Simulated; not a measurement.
Input (B3LYP-D3(BJ)/def2-TZVP):

Input:
```yaml
crystal:
  periodic: [false, false, false]
  atoms:
    - {symbol: C, position_ang: [-0.32424480, 0.00844780, 0.31712465]}
    - {symbol: F, position_ang: [-0.18691175, 1.15987850, -0.57705896]}
    - {symbol: F, position_ang: [-0.22043894, -1.10338214, -0.62960652]}
    - {symbol: H, position_ang: [0.70853926, -0.01809487, 0.79640347]}
basis:
  gaussian:
    orbitals: def2-TZVP
hamiltonian:
  xc: b3lyp
  dispersion: d3bj
total_charge: -1
relax: {f_tol: 0.002, max_steps: 150}
```

Output:

```
Functional definition: B3LYP
integrals: 0.02 GiB planned
536 factors; their error is unknown
mean field: 0.22 GiB planned
mean field evaluation 1: about -6486.0564 eV, gradient 3.7e1 eV
mean field evaluation 2: about -6483.6802 eV, gradient 5.8e1 eV
mean field evaluation 4: about -6488.3278 eV, gradient 1.3e0 eV
mean field evaluation 8: about -6488.3463 eV, gradient 3.6e-2 eV
mean field -6488.34629029 eV, -238.4423282091 hartree, gradient 2.4e-5 eV, S^2 0.000000; 0 other end points of the search recorded, 0 dependent functions left out
the calculation of the forces begins
reference -6488.34643942 eV, -238.4423336895 hartree; 13, 13 occupied and 86, 86 virtual orbitals, 536 factors
relax step   1: F+E_penalty+E_count = -6488.39465611 eV  Δ(F+E_penalty+E_count) = +0.000e0 eV  max|allowed force component| = 5.553e-1 eV/Å  Δτ_max = 0.0000 Å  (25 SCF iters, accepted)
these checks for a lower state are left out or cut short: starts, cluster_reference, orbital_swaps, neighbouring_geometries, increment
integrals: 0.02 GiB planned
536 factors; their error is unknown
mean field: 0.22 GiB planned
mean field evaluation 16: about -6488.3205 eV, gradient 2.5e0 eV
mean field -6488.35544143 eV, -238.4426645073 hartree, gradient 5.9e-6 eV, S^2 0.000000; 0 other end points of the search recorded, 0 dependent functions left out
the calculation of the forces begins
reference -6488.35559081 eV, -238.4426699969 hartree; 13, 13 occupied and 86, 86 virtual orbitals, 536 factors
relax step   2: F+E_penalty+E_count = -6488.40388300 eV  Δ(F+E_penalty+E_count) = -9.227e-3 eV  max|allowed force component| = 3.855e-1 eV/Å  Δτ_max = 0.0349 Å  (30 SCF iters, accepted)
these checks for a lower state are left out or cut short: starts, cluster_reference, orbital_swaps, neighbouring_geometries, increment
integrals: 0.02 GiB planned
536 factors; their error is unknown
mean field: 0.22 GiB planned
mean field -6488.36041141 eV, -238.4428471508 hartree, gradient 5.6e-6 eV, S^2 0.000000; 0 other end points of the search recorded, 0 dependent functions left out
the calculation of the forces begins
reference -6488.36056046 eV, -238.4428526280 hartree; 13, 13 occupied and 86, 86 virtual orbitals, 536 factors
relax step   3: F+E_penalty+E_count = -6488.40881634 eV  Δ(F+E_penalty+E_count) = -4.933e-3 eV  max|allowed force component| = 1.020e-1 eV/Å  Δτ_max = 0.0090 Å  (30 SCF iters, accepted)
these checks for a lower state are left out or cut short: starts, cluster_reference, orbital_swaps, neighbouring_geometries, increment
integrals: 0.02 GiB planned
536 factors; their error is unknown
mean field: 0.22 GiB planned
mean field evaluation 32: about -6488.3609 eV, gradient 2.9e-1 eV
mean field -6488.36096465 eV, -238.4428674819 hartree, gradient 5.6e-6 eV, S^2 0.000000; 0 other end points of the search recorded, 0 dependent functions left out
the calculation of the forces begins
reference -6488.36111361 eV, -238.4428729560 hartree; 13, 13 occupied and 86, 86 virtual orbitals, 536 factors
relax step   4: F+E_penalty+E_count = -6488.40935729 eV  Δ(F+E_penalty+E_count) = -5.410e-4 eV  max|allowed force component| = 2.035e-2 eV/Å  Δτ_max = 0.0034 Å  (30 SCF iters, accepted)
these checks for a lower state are left out or cut short: starts, cluster_reference, orbital_swaps, neighbouring_geometries, increment
integrals: 0.02 GiB planned
536 factors; their error is unknown
mean field: 0.22 GiB planned
mean field -6488.36100053 eV, -238.4428688003 hartree, gradient 5.6e-6 eV, S^2 0.000000; 0 other end points of the search recorded, 0 dependent functions left out
the calculation of the forces begins
reference -6488.36114948 eV, -238.4428742743 hartree; 13, 13 occupied and 86, 86 virtual orbitals, 536 factors
relax step   5: F+E_penalty+E_count = -6488.40938994 eV  Δ(F+E_penalty+E_count) = -3.264e-5 eV  max|allowed force component| = 7.673e-3 eV/Å  Δτ_max = 0.0013 Å  (30 SCF iters, accepted)
these checks for a lower state are left out or cut short: starts, cluster_reference, orbital_swaps, neighbouring_geometries, increment
integrals: 0.02 GiB planned
536 factors; their error is unknown
mean field: 0.22 GiB planned
mean field -6488.36100024 eV, -238.4428687898 hartree, gradient 5.6e-6 eV, S^2 0.000000; 0 other end points of the search recorded, 0 dependent functions left out
the calculation of the forces begins
reference -6488.36114920 eV, -238.4428742640 hartree; 13, 13 occupied and 86, 86 virtual orbitals, 536 factors
relax step   6: F+E_penalty+E_count = -6488.40938948 eV  Δ(F+E_penalty+E_count) = +4.575e-7 eV  max|allowed force component| = 7.784e-3 eV/Å  Δτ_max = 0.0004 Å  (31 SCF iters, rejected (line search))
these checks for a lower state are left out or cut short: starts, cluster_reference, orbital_swaps, neighbouring_geometries, increment
integrals: 0.02 GiB planned
536 factors; their error is unknown
mean field: 0.22 GiB planned
mean field -6488.36100219 eV, -238.4428688615 hartree, gradient 5.6e-6 eV, S^2 0.000000; 0 other end points of the search recorded, 0 dependent functions left out
the calculation of the forces begins
reference -6488.36115115 eV, -238.4428743355 hartree; 13, 13 occupied and 86, 86 virtual orbitals, 536 factors
relax step   7: F+E_penalty+E_count = -6488.40939201 eV  Δ(F+E_penalty+E_count) = -2.073e-6 eV  max|allowed force component| = 4.086e-4 eV/Å  Δτ_max = 0.0002 Å  (31 SCF iters, accepted)
integrals: 0.02 GiB planned
536 factors; their error is unknown
mean field: 0.22 GiB planned
mean field evaluation 64: about -6488.3610 eV, gradient 5.6e-6 eV
mean field -6488.36100219 eV, -238.4428688615 hartree, gradient 5.6e-6 eV, S^2 0.000000; 1 other end points of the search recorded, 0 dependent functions left out
the calculation of the forces begins
reference -6488.36115115 eV, -238.4428743355 hartree; 13, 13 occupied and 86, 86 virtual orbitals, 536 factors
Total energy: -6488.40954097 eV, -238.4446526285 hartree
Atom 0 at    -0.337942     0.008327     0.333590 Å, force     0.000345     0.000059    -0.000159 eV/Å
Atom 1 at    -0.174346     1.163594    -0.570930 Å, force     0.000015    -0.000146     0.000231 eV/Å
Atom 2 at    -0.208072    -1.107912    -0.623850 Å, force     0.000048     0.000102     0.000221 eV/Å
Atom 3 at     0.697304    -0.017159     0.768052 Å, force    -0.000409    -0.000015    -0.000293 eV/Å
Dipole moment:     0.311326     0.001056    -0.243925 e Å
```

It need not be the lowest isomer of its formula. Whether it binds its extra electron was not tested at this geometry.
